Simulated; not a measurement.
Reaction (atomization): `FCC1CC1` → 4 C• + F• + 7 H•

Isolated molecules relaxed with PBE0-D4/def2-TZVP; ΔE leaves out vibrations. CCSD(T)/CBS is the MP2 limit (def2-TZVPP, def2-QZVPP) plus CCSD(T) − MP2 in def2-TZVPP, frozen cores. This one scheme is used for every species, atoms too. Functionals use def2-TZVPP. HSE06 is defined as in plane-wave codes. Open shells (•) are unrestricted, without spin–orbit coupling. Spin–orbit coupling would lower the free atoms: a little for C, F. Each species was taken in one conformer, which may not be the lowest.

```tsv
level	ΔE (kJ/mol)	difference from CCSD(T)/CBS
LDA (SPW92)	5570.7	732.8
PBE-D4	4971.3	133.4
HSE06-D4	4896.5	58.6
BHLYP-D4	4708.0	-129.9
PBE-QIDH	4850.0	12.1
revPBE	4780.7	-57.2
PBE0	4877.6	39.7
MP2/def2-SVP	4714.3	-123.6
SCS-MP2/def2-TZVPP	4779.5	-58.4
CCSD/def2-TZVPP	4666.0	-171.9
CCSD(T)/CBS	4837.9	0
```

Largest T1 diagnostic among the species: 0.009.

From BLYP to BHLYP (50 % exact exchange), in def2-TZVPP and without D4, ΔE moves by −94.9 kJ/mol: exact exchange takes away binding that semilocal exchange gives to molecules. In def2-TZVPP, CCSD(T) changes the Hartree–Fock value by +1132.8 kJ/mol (the triples alone add +65.7 kJ/mol) and MP2 changes it by +1217.2 kJ/mol; breaking electron pairs costs correlation energy, which Hartree–Fock lacks. Leaving LDA and LC-ωPBE aside and taking each functional with its dispersion term where it has one, the values spread over 263.3 kJ/mol, from BHLYP-D4 to PBE-D4. LDA lies +618.3 kJ/mol from PBE without D4, its usual overbinding.

For atomizations the MP2-based limit and the directly extrapolated one differ by several kJ/mol either way, and by 10 to 25 for some Ge, Se and Sn compounds, so smaller differences from it don't rank the levels.

Wall-clock times of runs on species here (12 atoms): LC-wPBE/def2-TZVPP single point, 2 s; PBE-D4/def2-TZVPP single point, 2.5 s; PBE0-D4/def2-TZVPP single point, 2.6 s; PBE0-D4/def2-TZVP relaxation, 20 s; MP2/def2-QZVPP single point, 23 s; CCSD(T)/def2-TZVPP single point, 2.9 min. They ran on 4 threads of Arm Neoverse V1 (where recorded). Some hosts were shared, and the program was a development build.
